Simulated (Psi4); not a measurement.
# C3H4N2 (imidazole): HF/3-21G

What is the energy change on altering one bond length of C3H4N2 (imidazole) at HF/3-21G? Input form: a Python script.

Program for the calculation: Psi4 1.11.

1 further run of the same task is left out (set aside as unsound or not needed). Runs told in other sessions of the task aren't counted.

**1. The system as given**

C3H4N2: 9 atoms, total charge 0, spin state singlet. As SMILES, `c1c[nH]cn1`. The coordinates come from a PBE0-D4/def2-TZVP relaxation.

Bond lengths: C1–C2 1.365 Å, C2–N3 1.369 Å, N3–C4 1.355 Å, C1–N5 1.368 Å, C4–N5 1.307 Å, C1–H6 1.079 Å, C2–H7 1.077 Å, N3–H8 1.004 Å, C4–H9 1.080 Å. Some angles: C1–C2–N3 105.1°, C2–C1–N5 110.6°, C2–N3–C4 107.4°, N3–C4–N5 111.6°, C1–N5–C4 105.4°, C1–C2–H7 132.5°, N3–C2–H7 122.4°, C2–C1–H6 127.8°, N5–C1–H6 121.6°, C2–N3–H8 126.2°.

**2. Energy and forces at HF/3-21G**

File calc.py:

```python
import psi4

psi4.set_memory('2200 MB')
psi4.set_num_threads(1)
psi4.core.set_output_file('c3h4n2.out', False)

geom = psi4.geometry("""
C      0.00266451     2.15251144    -0.88112260
C      1.33864419    -0.00844708    -1.33066955
N      0.38427581    -1.74656047     0.32983280
C     -1.45123407    -0.58171439     1.68376487
N     -1.72936397     1.77424496     0.99945725
H      0.19449061     3.95774791    -1.80907261
H      2.83334197    -0.45570745    -2.63784980
H      0.94344577    -3.55149459     0.50918670
H     -2.51622703    -1.54058033     3.13645404
units au
symmetry c1
""")

psi4.set_options({
    'basis': '3-21G',
    'puream': True,
    'e_convergence': 1e-09,
    'd_convergence': 1e-08,
    'scf_type': 'pk',
})

e_tot, wfn = psi4.gradient("scf", return_wfn=True)
psi4.oeprop(wfn, "DIPOLE", "MULLIKEN_CHARGES", "LOWDIN_CHARGES")
print('gradient / Eh bohr^-1')
print(e_tot.np.round(6))
print(f'energy = {wfn.energy():.10f} Eh')
```

The run is started by

```console
python calc.py
```

c3h4n2.out, shortened:

```text
[...]
  Running in c1 symmetry.
[...]
  Nuclear repulsion =  164.120452259166228
[...]
  Multiplicity = 1
[...]
  Nalpha       = 18
  Nbeta        = 18
[...]
    Number of basis functions: 53
[...]
   @RHF iter   1:  -223.47747523085616   -2.18590e-01   6.37029e-03 ADIIS/DIIS
[...]
   @RHF iter  13:  -223.54738755400714   -7.67386e-13   6.06840e-09 DIIS
[...]
    Orbital Energies [Eh]
    ---------------------
    Doubly Occupied:
       1A    -15.551751     2A    -15.468078     3A    -11.239319
       4A    -11.209956     5A    -11.185343     6A     -1.361821
       7A     -1.176808     8A     -1.011105     9A     -0.827255
      10A     -0.799845    11A     -0.762583    12A     -0.608543
      13A     -0.605323    14A     -0.602722    15A     -0.569317
      16A     -0.417778    17A     -0.396794    18A     -0.324173
[...]
  @RHF Final Energy:  -223.54738755400714
   => Energetics <=
    Nuclear Repulsion Energy =            164.1204522591662283
    One-Electron Energy =                -627.0986498084257619
    Two-Electron Energy =                 239.4308099952524174
    Total Energy =                       -223.5473875540071447
[...]
  -Total Gradient:
     Atom            X                  Y                   Z
    ------   -----------------  -----------------  -----------------
       1       -0.018235580144    -0.014613578070     0.024137319297
       2       -0.007173678915    -0.011563529785     0.011871781153
       3       -0.003594189285     0.018832063193    -0.004104419359
       4        0.018411104984     0.005626621104    -0.020644251013
       5        0.004727184364     0.010537431631    -0.009010576316
       6        0.000748946285     0.010792718486    -0.005151748788
       7        0.008313566979    -0.004247785034    -0.006553701311
       8        0.003042959135    -0.009049221595     0.000660961980
       9       -0.006240313402    -0.006314719930     0.008794634357
[...]
 Multipole Moments:
 ------------------------------------------------------------------------------------
     Multipole            Electronic (a.u.)      Nuclear  (a.u.)        Total (a.u.)
 ------------------------------------------------------------------------------------
 L = 1.  Multiply by 2.5417464519 to convert [e a0] to [Debye]
 Dipole X            :         -0.4761065            1.2681028            0.7919963
 Dipole Y            :         -0.0773353           -1.2994176           -1.3767529
 Dipole Z            :          0.5060974           -0.7335674           -0.2274701
 Magnitude           :                                                    1.6045091
[...]
  Mulliken Charges: (a.u.)
   Center  Symbol    Alpha    Beta     Spin     Total
       1     C     3.03079  3.03079  0.00000 -0.06159
       2     C     2.97908  2.97908  0.00000  0.04183
       3     N     3.94780  3.94780  0.00000 -0.89559
       4     C     2.80616  2.80616  0.00000  0.38769
       5     N     3.81271  3.81271  0.00000 -0.62541
       6     H     0.37767  0.37767  0.00000  0.24465
       7     H     0.36803  0.36803  0.00000  0.26395
       8     H     0.31027  0.31027  0.00000  0.37945
       9     H     0.36749  0.36749  0.00000  0.26502
   Total alpha = 18.00000, Total beta = 18.00000, Total charge =  0.00000
[...]
```

On the terminal:

```text
gradient / Eh bohr^-1
[[-0.018236 -0.014614  0.024137]
 [-0.007174 -0.011564  0.011872]
 [-0.003594  0.018832 -0.004104]
 [ 0.018411  0.005627 -0.020644]
 [ 0.004727  0.010537 -0.009011]
 [ 0.000749  0.010793 -0.005152]
 [ 0.008314 -0.004248 -0.006554]
 [ 0.003043 -0.009049  0.000661]
 [-0.00624  -0.006315  0.008795]]
energy = -223.5473875540 Eh
```

Run time: 1.5 s. Hardware: 1 thread of Intel Xeon 6975P-C (Granite Rapids), shared host; peak memory 0.19 GiB.

**3. The distorted shape**

File calc.py:

```python
import psi4

psi4.set_memory(2200000000)
psi4.set_num_threads(1)
psi4.set_output_file('psi4.out', False)

molecule = psi4.geometry("""
0 1
C
C 1 1.365305
N 2 1.368629 1 105.06607
C 3 1.355261 2 107.35053 1 -0.00015
N 4 1.306562 3 111.60521 2 -5e-05
H 1 1.078895 2 127.84913 3 -179.99945
H 2 1.4002 1 132.54739 6 -0.00104
H 3 1.004409 4 126.41978 5 179.99949
H 4 1.079825 5 125.93693 1 -179.99883
symmetry c1
no_reorient
no_com
""")

options = {'basis': '3-21G', 'puream': True, 'e_convergence': 1e-09, 'd_convergence': 1e-08, 'scf_type': 'pk'}
psi4.set_options(options)

result, w = psi4.gradient('hf', molecule=molecule, return_wfn=True)
print('gradient / Eh bohr^-1')
print(result.np.round(6))
print(f'energy = {w.energy():.10f} Eh')
```

The run is started by

```console
python calc.py
```

psi4.out, shortened:

```text
[...]
  Running in c1 symmetry.
[...]
  Nuclear repulsion =  162.854053867433606
[...]
  Multiplicity = 1
[...]
  Nalpha       = 18
  Nbeta        = 18
[...]
    Number of basis functions: 53
[...]
   @RHF iter   1:  -223.42544789227628   -3.31693e-01   6.48000e-03 DIIS/ADIIS
[...]
   @RHF iter  13:  -223.49945753882531   -1.93268e-12   5.50413e-09 DIIS
[...]
  @RHF Final Energy:  -223.49945753882531
   => Energetics <=
    Nuclear Repulsion Energy =            162.8540538674336062
    One-Electron Energy =                -624.5331948609265282
    Two-Electron Energy =                 238.1796834546676109
    Total Energy =                       -223.4994575388253111
[...]
 Multipole Moments:
 ------------------------------------------------------------------------------------
     Multipole            Electronic (a.u.)      Nuclear  (a.u.)        Total (a.u.)
 ------------------------------------------------------------------------------------
 L = 1.  Multiply by 2.5417464519 to convert [e a0] to [Debye]
 Dipole X            :         -0.0000289            0.0000457            0.0000168
 Dipole Y            :         -0.8800884            0.7820705           -0.0980179
 Dipole Z            :         -0.4758722            2.0655048            1.5896326
 Magnitude           :                                                    1.5926517
[...]
  -Total Gradient:
     Atom            X                  Y                   Z
    ------   -----------------  -----------------  -----------------
       1        0.000000390741    -0.040177298516     0.000286888693
       2       -0.000003515024    -0.084190807213    -0.058168295598
       3        0.000000410548     0.007982440070    -0.022842439294
       4       -0.000000723697     0.027220082123     0.009214911083
       5       -0.000000776276     0.013937070962    -0.005971548280
       6        0.000000440648     0.009531864179    -0.008216827091
       7        0.000002908550     0.081853764205     0.076170327348
       8       -0.000000340523    -0.003585590685     0.009170571184
       9        0.000001205033    -0.012571525124     0.000356411956
[...]
```

Standard output:

```text
gradient / Eh bohr^-1
[[ 0.0000e+00 -4.0177e-02  2.8700e-04]
 [-4.0000e-06 -8.4191e-02 -5.8168e-02]
 [ 0.0000e+00  7.9820e-03 -2.2842e-02]
 [-1.0000e-06  2.7220e-02  9.2150e-03]
 [-1.0000e-06  1.3937e-02 -5.9720e-03]
 [ 0.0000e+00  9.5320e-03 -8.2170e-03]
 [ 3.0000e-06  8.1854e-02  7.6170e-02]
 [-0.0000e+00 -3.5860e-03  9.1710e-03]
 [ 1.0000e-06 -1.2572e-02  3.5600e-04]]
energy = -223.4994575388 Eh
```

Wall time 1.5 s (1 thread of Intel Xeon 6975P-C (Granite Rapids), shared host); peak memory 0.19 GiB.

**4. Outcome**

At HF/3-21G:

| quantity | value |
| --- | --- |
| first shape: total energy | -223.54739 Eh |
| first shape: dipole moment | 4.08 D |
| first shape: HOMO energy | -8.82 eV |
| first shape: LUMO energy | 5.29 eV |
| first shape: HOMO–LUMO gap | 14.11 eV |
| first shape: largest force on an atom | 1.728 eV/Å |
| distorted shape: total energy | -223.49946 Eh |
| distorted shape: dipole moment | 4.05 D |
| distorted shape: HOMO energy | -8.87 eV |
| distorted shape: LUMO energy | 5.28 eV |
| distorted shape: HOMO–LUMO gap | 14.15 eV |
| distorted shape: largest force on an atom | 5.750 eV/Å |
| energy change with the C2–H7 bond stretched from 1.077 to 1.400 Å | 1.304 eV |

In words: With the C2–H7 bond stretched from 1.077 to 1.400 Å the energy rises by 1.30 eV (30 kcal/mol). The first shape isn't relaxed at this level, so the change isn't measured from a minimum. The largest force (first shape) is 1.73 eV/Å: the shape isn't a stationary point for this species at this level. 
